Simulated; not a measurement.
**BHSCl radical: an energy map over bond length S1–B2 and dihedral H4–S1–B2–Cl3**

How does the energy of BClHS, SMILES S[B]Cl, spin multiplicity 2 change over two coordinates at once? A grid of runs gives the map.

The runs use an electronic-structure code; UHF-MP2, frozen core/def2-TZVP.

## (1) Where the work starts

SMILES `S[B]Cl`, 4 atoms, charge 0, spin multiplicity 2.

Atoms are counted from 1 here; the program's logs count them from 0.

Bond lengths: S1–B2 1.784 Å, S1–H4 1.364 Å, B2–Cl3 1.740 Å. Angles: B2–S1–H4 96.0°, S1–B2–Cl3 123.9°.

Geometry (Å):

```xyz
4
BClHS
S     0.5650   -0.7966    0.5366
B    -0.2986    0.4864   -0.3535
Cl   -2.0326    0.6169   -0.4276
H     1.8216   -0.3670    0.2242
```

## (2) The minimum at this level

Contents of input.yaml:

```yaml
crystal:
  periodic: [false, false, false]
  atoms:
    - { symbol: S, position_ang: [0.565032, -0.796581, 0.536595] }
    - { symbol: B, position_ang: [-0.298594, 0.486397, -0.353472] }
    - { symbol: Cl, position_ang: [-2.032558, 0.616908, -0.427628] }
    - { symbol: H, position_ang: [1.821619, -0.367024, 0.224204] }
magnetization:
  spin_polarized: true
  initial_magnetization: 1
basis:
  gaussian: { orbitals: def2-TZVP }
hamiltonian:
  xc: hf
output:
  forces: true
correlation:
  method: mp2
scf:
  omitted_lower_state_checks: [cluster_reference]
relax:
  f_tol: 0.003
  max_steps: 120
```

Started as:

```console
$ dft run input.yaml --threads 1 --pin off --max-ram 2560MiB --backend cpu --events-out ev --progress --plain --runs-dir out
```

Output:

```text
Warning: RAYON_NUM_THREADS=1 ignored (pool sized by the plan → 1); use --threads N
The last accepted step is kept in <dir> (removed where the run ends without a failure and the disk answers)
Engine: dft, aarch64-unknown-linux-gnu
Functional definition: HF
  exchange = exact_x
  correlation = 0
these checks for a lower state are left out or cut short: cluster_reference
760 factors; integrals over basis functions are off by at most 3.4e-4 eV
mean field evaluation 1: about -24008.0906 eV, gradient 1.1e1 eV
mean field evaluation 2: about -24008.0912 eV, gradient 1.1e1 eV
mean field evaluation 4: about -24009.5592 eV, gradient 2.5e0 eV
mean field evaluation 8: about -24009.6724 eV, gradient 2.0e-1 eV
mean field -24009.67361028 eV, -882.3392308366 hartree, gradient 3.2e-6 eV, S^2 0.758029; 0 other end points of the search recorded, 0 dependent functions left out
11 core orbitals not correlated: weight in the atoms' cores, before any rotation towards them, 1.000 or more for the frozen orbitals, at most 0.000 for the correlated occupied ones
reference -24009.67361028 eV, -882.3392308366 hartree; 9, 8 occupied and 91, 92 virtual orbitals, 760 factors
second order -11.64208007 eV of doubles, -0.00000000 eV of singles
the calculation of the forces begins
relax step   1: F+E_penalty+E_count = -24021.31569035 eV  Δ(F+E_penalty+E_count) = +0.000e0 eV  max|allowed force component| = 6.216e-1 eV/Å  Δτ_max = 0.0000 Å  (39 SCF iters, accepted)
these checks for a lower state are left out or cut short: starts, cluster_reference, orbital_swaps, neighbouring_geometries, increment
760 factors; integrals over basis functions are off by at most 3.6e-4 eV
mean field evaluation 16: about -24009.6825 eV, gradient 1.6e-3 eV
mean field -24009.68320056 eV, -882.3395832729 hartree, gradient 2.8e-6 eV, S^2 0.757987; 0 other end points of the search recorded, 0 dependent functions left out
11 core orbitals not correlated: weight in the atoms' cores, before any rotation towards them, 1.000 or more for the frozen orbitals, at most 0.000 for the correlated occupied ones
reference -24009.68320056 eV, -882.3395832729 hartree; 9, 8 occupied and 91, 92 virtual orbitals, 760 factors
second order -11.64336740 eV of doubles, -0.00000000 eV of singles
the calculation of the forces begins
relax step   2: F+E_penalty+E_count = -24021.32656796 eV  Δ(F+E_penalty+E_count) = -1.088e-2 eV  max|allowed force component| = 2.176e-1 eV/Å  Δτ_max = 0.0219 Å  (37 SCF iters, accepted)
these checks for a lower state are left out or cut short: starts, cluster_reference, orbital_swaps, neighbouring_geometries, increment
760 factors; integrals over basis functions are off by at most 3.7e-4 eV
mean field -24009.68672813 eV, -882.3397129086 hartree, gradient 2.6e-6 eV, S^2 0.758029; 0 other end points of the search recorded, 0 dependent functions left out
11 core orbitals not correlated: weight in the atoms' cores, before any rotation towards them, 1.000 or more for the frozen orbitals, at most 0.000 for the correlated occupied ones
reference -24009.68672813 eV, -882.3397129086 hartree; 9, 8 occupied and 91, 92 virtual orbitals, 760 factors
second order -11.64215784 eV of doubles, -0.00000000 eV of singles
the calculation of the forces begins
mean field evaluation 32: about -24009.6867 eV, gradient 2.6e-6 eV
relax step   3: F+E_penalty+E_count = -24021.32888597 eV  Δ(F+E_penalty+E_count) = -2.318e-3 eV  max|allowed force component| = 3.503e-2 eV/Å  Δτ_max = 0.0066 Å  (36 SCF iters, accepted)
these checks for a lower state are left out or cut short: starts, cluster_reference, orbital_swaps, neighbouring_geometries, increment
760 factors; integrals over basis functions are off by at most 3.7e-4 eV
mean field -24009.68587305 eV, -882.3396814850 hartree, gradient 2.8e-6 eV, S^2 0.758041; 0 other end points of the search recorded, 0 dependent functions left out
11 core orbitals not correlated: weight in the atoms' cores, before any rotation towards them, 1.000 or more for the frozen orbitals, at most 0.000 for the correlated occupied ones
reference -24009.68587305 eV, -882.3396814850 hartree; 9, 8 occupied and 91, 92 virtual orbitals, 760 factors
second order -11.64292468 eV of doubles, -0.00000000 eV of singles
the calculation of the forces begins
relax step   4: F+E_penalty+E_count = -24021.32879773 eV  Δ(F+E_penalty+E_count) = +8.825e-5 eV  max|allowed force component| = 1.464e-2 eV/Å  Δτ_max = 0.0114 Å  (35 SCF iters, rejected (line search))
these checks for a lower state are left out or cut short: starts, cluster_reference, orbital_swaps, neighbouring_geometries, increment
760 factors; integrals over basis functions are off by at most 3.7e-4 eV
mean field -24009.68589764 eV, -882.3396823885 hartree, gradient 2.6e-6 eV, S^2 0.758043; 0 other end points of the search recorded, 0 dependent functions left out
11 core orbitals not correlated: weight in the atoms' cores, before any rotation towards them, 1.000 or more for the frozen orbitals, at most 0.000 for the correlated occupied ones
reference -24009.68589764 eV, -882.3396823885 hartree; 9, 8 occupied and 91, 92 virtual orbitals, 760 factors
second order -11.64307832 eV of doubles, -0.00000000 eV of singles
the calculation of the forces begins
relax step   5: F+E_penalty+E_count = -24021.32897595 eV  Δ(F+E_penalty+E_count) = -8.998e-5 eV  max|allowed force component| = 5.213e-4 eV/Å  Δτ_max = 0.0036 Å  (37 SCF iters, accepted)
these checks for a lower state are left out or cut short: cluster_reference
760 factors; integrals over basis functions are off by at most 3.7e-4 eV
mean field evaluation 64: about -24009.6859 eV, gradient 2.4e-6 eV
mean field -24009.68589764 eV, -882.3396823885 hartree, gradient 2.6e-6 eV, S^2 0.758043; 1 other end points of the search recorded, 0 dependent functions left out
11 core orbitals not correlated: weight in the atoms' cores, before any rotation towards them, 1.000 or more for the frozen orbitals, at most 0.000 for the correlated occupied ones
reference -24009.68589764 eV, -882.3396823885 hartree; 9, 8 occupied and 91, 92 virtual orbitals, 760 factors
second order -11.64307832 eV of doubles, -0.00000000 eV of singles
the calculation of the forces begins
Total energy: -24021.32897595 eV, -882.7675576247 hartree
Atom 0 at     0.567684    -0.792673     0.533901 Å, force     0.000253    -0.000071     0.000178 eV/Å
Atom 1 at    -0.294049     0.479109    -0.348210 Å, force     0.000170    -0.000208     0.000464 eV/Å
Atom 2 at    -2.013397     0.614075    -0.425963 Å, force    -0.000521     0.000261    -0.000396 eV/Å
Atom 3 at     1.795261    -0.360810     0.219972 Å, force     0.000098     0.000017    -0.000246 eV/Å
Dipole moment:     0.232541    -0.055682     0.036770 e Å
Checks for a lower state left out: cluster_reference
```

Run time: 27 s. Hardware: 1 thread of Arm Neoverse V2, shared host; peak memory 0.28 GiB.

Relaxation path:

| step | energy from step 1 (eV) | largest force component (eV/Å) |
| --- | --- | --- |
| 1 | 0.0000 | 0.6216 |
| 2 | -0.0109 | 0.2176 |
| 3 | -0.0132 | 0.0350 |
| 4 | -0.0131 | 0.0146 |
| 5 | -0.0133 | 0.0005 |

Bond lengths before and after, largest changes first:

| bond | before (Å) | after (Å) | change (Å) |
| --- | --- | --- | --- |
| S1–H4 | 1.364 | 1.339 | -0.026 |
| B2–Cl3 | 1.740 | 1.726 | -0.014 |
| S1–B2 | 1.784 | 1.771 | -0.013 |

## (3) The grid

First coordinate, bond length S1–B2: 11 values from 1.523 to 2.480 Å. Second coordinate, dihedral H4–S1–B2–Cl3: 10 values from −180 to 144 °, periodic.

Nothing else is relaxed (all other coordinates rigid). Energies count from the relaxed molecule at the same level. Points are written as (first, second).

Of the runs on the grid, 3 are shown in the steps below; the others differ only in the two coordinates.

## (4) Grid point (1.810 Å, −180°)

Contents of input.yaml:

```yaml
crystal:
  periodic: [false, false, false]
  atoms:
    - { symbol: S, position_ang: [0.567684, -0.792673, 0.533901] }
    - { symbol: B, position_ang: [-0.312788, 0.506765, -0.367393] }
    - { symbol: Cl, position_ang: [-2.032139, 0.641519, -0.44545] }
    - { symbol: H, position_ang: [1.795261, -0.36081, 0.219972] }
magnetization:
  spin_polarized: true
  initial_magnetization: 1
basis:
  gaussian: { orbitals: def2-TZVP }
hamiltonian:
  xc: hf
output:
  forces: true
correlation:
  method: mp2
scf:
  omitted_lower_state_checks: [cluster_reference]
```

Started as:

```console
$ dft run input.yaml --threads 1 --pin off --max-ram 2560MiB --backend cpu --events-out ev --progress --plain --runs-dir out
```

Output:

```text
Warning: RAYON_NUM_THREADS=1 ignored (pool sized by the plan → 1); use --threads N
Engine: dft, aarch64-unknown-linux-gnu
Functional definition: HF
  exchange = exact_x
  correlation = 0
these checks for a lower state are left out or cut short: cluster_reference
684 factors; integrals over basis functions are off by at most 1.2e-3 eV
mean field evaluation 1: about -24008.0888 eV, gradient 1.1e1 eV
mean field evaluation 2: about -24008.0948 eV, gradient 1.1e1 eV
mean field evaluation 4: about -24009.5623 eV, gradient 2.5e0 eV
mean field evaluation 8: about -24009.6784 eV, gradient 2.1e-1 eV
mean field -24009.67968541 eV, -882.3394540934 hartree, gradient 1.5e-6 eV, S^2 0.757839; 0 other end points of the search recorded, 0 dependent functions left out
11 core orbitals not correlated: weight in the atoms' cores, before any rotation towards them, 1.000 or more for the frozen orbitals, at most 0.000 for the correlated occupied ones
reference -24009.67968541 eV, -882.3394540934 hartree; 9, 8 occupied and 91, 92 virtual orbitals, 684 factors
second order -11.63330432 eV of doubles, -0.00000000 eV of singles
the calculation of the forces begins
mean field evaluation 16: about -24009.6732 eV, gradient 1.6e-1 eV
Total energy: -24021.31298973 eV, -882.7669701418 hartree
Atom 0 at     0.567684    -0.792673     0.533901 Å, force    -0.413715     0.527876    -0.365606 eV/Å
Atom 1 at    -0.312788     0.506765    -0.367393 Å, force     0.369397    -0.529033     0.366835 eV/Å
Atom 2 at    -2.032139     0.641519    -0.445450 Å, force     0.067937    -0.026133     0.017651 eV/Å
Atom 3 at     1.795261    -0.360810     0.219972 Å, force    -0.023618     0.027291    -0.018880 eV/Å
Dipole moment:     0.209984    -0.038321     0.024838 e Å
Checks for a lower state left out: cluster_reference
```

Wall time 4.2 s (1 thread of Arm Neoverse V2, shared host); peak memory 0.24 GiB.

Energy on the map's scale: 0.016 eV.

## (5) Point (1.906 Å, 36°)

Changes to input.yaml since step 4:

```diff
@@ -4,4 +4,4 @@
     - { symbol: S, position_ang: [0.567684, -0.792673, 0.533901] }
-    - { symbol: B, position_ang: [-0.312788, 0.506765, -0.367393] }
-    - { symbol: Cl, position_ang: [-2.032139, 0.641519, -0.44545] }
+    - { symbol: B, position_ang: [-0.359487, 0.575685, -0.415196] }
+    - { symbol: Cl, position_ang: [0.169652, 1.248102, -1.914625] }
     - { symbol: H, position_ang: [1.795261, -0.36081, 0.219972] }
```

Started as:

```console
$ dft run input.yaml --threads 1 --pin off --max-ram 2560MiB --backend cpu --events-out ev --progress --plain --runs-dir out
```

Output:

```text
Warning: RAYON_NUM_THREADS=1 ignored (pool sized by the plan → 1); use --threads N
Engine: dft, aarch64-unknown-linux-gnu
Functional definition: HF
  exchange = exact_x
  correlation = 0
these checks for a lower state are left out or cut short: cluster_reference
685 factors; integrals over basis functions are off by at most 8.9e-4 eV
mean field evaluation 1: about -24007.6382 eV, gradient 1.1e1 eV
mean field evaluation 2: about -24007.6439 eV, gradient 1.1e1 eV
mean field evaluation 4: about -24009.2392 eV, gradient 2.6e0 eV
mean field evaluation 8: about -24009.3780 eV, gradient 2.4e-1 eV
mean field -24009.38001436 eV, -882.3284413853 hartree, gradient 2.3e-6 eV, S^2 0.756191; 0 other end points of the search recorded, 0 dependent functions left out
11 core orbitals not correlated: weight in the atoms' cores, before any rotation towards them, 1.000 or more for the frozen orbitals, at most 0.000 for the correlated occupied ones
reference -24009.38001436 eV, -882.3284413853 hartree; 9, 8 occupied and 91, 92 virtual orbitals, 685 factors
second order -11.60553910 eV of doubles, -0.00000000 eV of singles
the calculation of the forces begins
mean field evaluation 16: about -24009.3800 eV, gradient 2.3e-6 eV
Total energy: -24020.98555345 eV, -882.7549370806 hartree
Atom 0 at     0.567684    -0.792673     0.533901 Å, force    -1.038904     1.595730    -0.551576 eV/Å
Atom 1 at    -0.359487     0.575685    -0.415196 Å, force     0.947353    -1.683404     0.579546 eV/Å
Atom 2 at     0.169652     1.248102    -1.914625 Å, force     0.021404     0.183400     0.247222 eV/Å
Atom 3 at     1.795261    -0.360810     0.219972 Å, force     0.070147    -0.095726    -0.275193 eV/Å
Dipole moment:     0.219806     0.046677    -0.061260 e Å
Checks for a lower state left out: cluster_reference
```

Run time: 4 s. Hardware: 1 thread of Arm Neoverse V2, shared host; peak memory 0.24 GiB.

Energy on the map's scale: 0.34 eV.

## (6) Point (2.384 Å, −144°)

Changes to input.yaml since step 5:

```diff
@@ -4,4 +4,4 @@
     - { symbol: S, position_ang: [0.567684, -0.792673, 0.533901] }
-    - { symbol: B, position_ang: [-0.359487, 0.575685, -0.415196] }
-    - { symbol: Cl, position_ang: [0.169652, 1.248102, -1.914625] }
+    - { symbol: B, position_ang: [-0.59201, 0.918852, -0.653217] }
+    - { symbol: Cl, position_ang: [-2.066793, 1.642056, -0.121795] }
     - { symbol: H, position_ang: [1.795261, -0.36081, 0.219972] }
```

Started as:

```console
$ dft run input.yaml --threads 1 --pin off --max-ram 2560MiB --backend cpu --events-out ev --progress --plain --runs-dir out
```

Output:

```text
Warning: RAYON_NUM_THREADS=1 ignored (pool sized by the plan → 1); use --threads N
Engine: dft, aarch64-unknown-linux-gnu
Functional definition: HF
  exchange = exact_x
  correlation = 0
these checks for a lower state are left out or cut short: cluster_reference
681 factors; integrals over basis functions are off by at most 9.6e-4 eV
mean field evaluation 1: about -24005.8172 eV, gradient 1.3e1 eV
mean field evaluation 2: about -24005.8219 eV, gradient 1.3e1 eV
mean field evaluation 4: about -24007.7315 eV, gradient 2.9e0 eV
mean field evaluation 8: about -24007.9838 eV, gradient 3.0e-1 eV
mean field evaluation 16: about -24002.8520 eV, gradient 8.3e0 eV
mean field -24007.98694542 eV, -882.2772470463 hartree, gradient 2.7e-6 eV, S^2 0.849950; 2 other end points of the search recorded, 0 dependent functions left out
11 core orbitals not correlated: weight in the atoms' cores, before any rotation towards them, 1.000 or more for the frozen orbitals, at most 0.000 for the correlated occupied ones
reference -24007.98694542 eV, -882.2772470463 hartree; 9, 8 occupied and 91, 92 virtual orbitals, 681 factors
second order -11.43203372 eV of doubles, -0.00000000 eV of singles
the calculation of the forces begins
Total energy: -24019.41897915 eV, -882.6973665367 hartree
Atom 0 at     0.567684    -0.792673     0.533901 Å, force    -2.079600     2.652883    -1.654782 eV/Å
Atom 1 at    -0.592010     0.918852    -0.653217 Å, force     1.374047    -2.205666     2.094730 eV/Å
Atom 2 at    -2.066793     1.642056    -0.121795 Å, force     0.794862    -0.579877    -0.218798 eV/Å
Atom 3 at     1.795261    -0.360810     0.219972 Å, force    -0.089309     0.132660    -0.221150 eV/Å
Dipole moment:    -0.165525     0.366965    -0.150070 e Å
Checks for a lower state left out: cluster_reference
```

It took 5.3 s on 1 thread of Arm Neoverse V2, shared host; peak memory 0.24 GiB.

That is 1.91 eV from the zero.

## (7) All points together

66 points were computed, 44 more follow by symmetry. Energies in eV, from the relaxed molecule at the same level:

| dihedral H4–S1–B2–Cl3 (°) ↓, bond length S1–B2 (Å) → | 1.523 | 1.619 | 1.715 | 1.810 | 1.906 | 2.002 | 2.097 | 2.193 | 2.289 | 2.384 | 2.480 |
| --- | --- | --- | --- | --- | --- | --- | --- | --- | --- | --- | --- |
| 144 | 1.35 | 0.57 | 0.24 | 0.19 | 0.31 | 0.55 | 0.84 | 1.17 | 1.53 | 1.91 | 2.27 |
| 108 | 1.95 | 1.08 | 0.66 | 0.53 | 0.59 | 0.77 | 1.02 | 1.32 | 1.64 | 2.00 | 2.34 |
| 72 | 1.89 | 1.05 | 0.65 | 0.53 | 0.60 | 0.78 | 1.03 | 1.32 | 1.65 | 2.01 | 2.35 |
| 36 | 1.35 | 0.59 | 0.27 | 0.22 | 0.34 | 0.58 | 0.87 | 1.19 | 1.55 | 1.93 | 2.31 |
| 0 | 1.14 | 0.40 | 0.10 | 0.07 | 0.22 | 0.47 | 0.78 | 1.12 | 1.49 | 1.89 | 2.28 |
| −36 | 1.35 | 0.59 | 0.27 | 0.22 | 0.34 | 0.58 | 0.87 | 1.19 | 1.55 | 1.93 | 2.31 |
| −72 | 1.89 | 1.05 | 0.65 | 0.53 | 0.60 | 0.78 | 1.03 | 1.32 | 1.65 | 2.01 | 2.35 |
| −108 | 1.95 | 1.08 | 0.66 | 0.53 | 0.59 | 0.77 | 1.02 | 1.32 | 1.64 | 2.00 | 2.34 |
| −144 | 1.35 | 0.57 | 0.24 | 0.19 | 0.31 | 0.55 | 0.84 | 1.17 | 1.53 | 1.91 | 2.27 |
| −180 | 1.09 | 0.35 | 0.04 | 0.02 | 0.17 | 0.42 | 0.74 | 1.09 | 1.47 | 1.86 | 2.23 |

The dipole moment (D) at each point:

```csv
"dihedral H4–S1–B2–Cl3 (°) ↓, bond length S1–B2 (Å) →",1.523,1.619,1.715,1.810,1.906,2.002,2.097,2.193,2.289,2.384,2.480
144,1.84,1.56,1.24,0.93,0.67,0.59,0.76,1.09,1.54,2.06,2.36
108,1.64,1.35,1.07,0.86,0.78,0.87,1.09,1.39,1.79,2.26,2.54
72,1.84,1.61,1.37,1.19,1.11,1.17,1.34,1.60,1.97,2.43,2.73
36,1.65,1.50,1.34,1.19,1.12,1.17,1.34,1.59,1.97,2.49,2.85
0,1.56,1.43,1.28,1.14,1.08,1.13,1.30,1.56,1.94,2.49,2.89
−36,1.65,1.50,1.34,1.19,1.12,1.17,1.34,1.59,1.97,2.49,2.85
−72,1.84,1.61,1.37,1.19,1.11,1.17,1.34,1.60,1.97,2.43,2.73
−108,1.64,1.35,1.07,0.86,0.78,0.87,1.09,1.39,1.79,2.26,2.54
−144,1.84,1.56,1.24,0.93,0.67,0.59,0.76,1.09,1.54,2.06,2.36
−180,1.94,1.66,1.35,1.03,0.73,0.56,0.65,0.96,1.44,1.98,2.29
```

## (8) Summary of results

| quantity | value |
| --- | --- |
| lowest point | (1.810 Å, −180°), 0.016 eV |
| highest computed point | (2.480 Å, −72°), 2.34 eV above the lowest |
| dipole moment (D) | 0.56 at (2.002 Å, −180°) to 2.89 at (2.480 Å, 0°); 1.03 at the lowest point |
| time for the whole task | 5.8 min on 1 thread, shared host |

In words: The lowest computed point is at (1.810 Å, −180°), 0.016 eV from the relaxed molecule at the same level. The grid is coarse, so the true minimum lies between grid points and may sit elsewhere than the lowest one. The highest computed point, (2.480 Å, −72°), lies 2.34 eV above the lowest. Between some neighbouring points the energy changes steeply; a change of electronic state there was not ruled out.
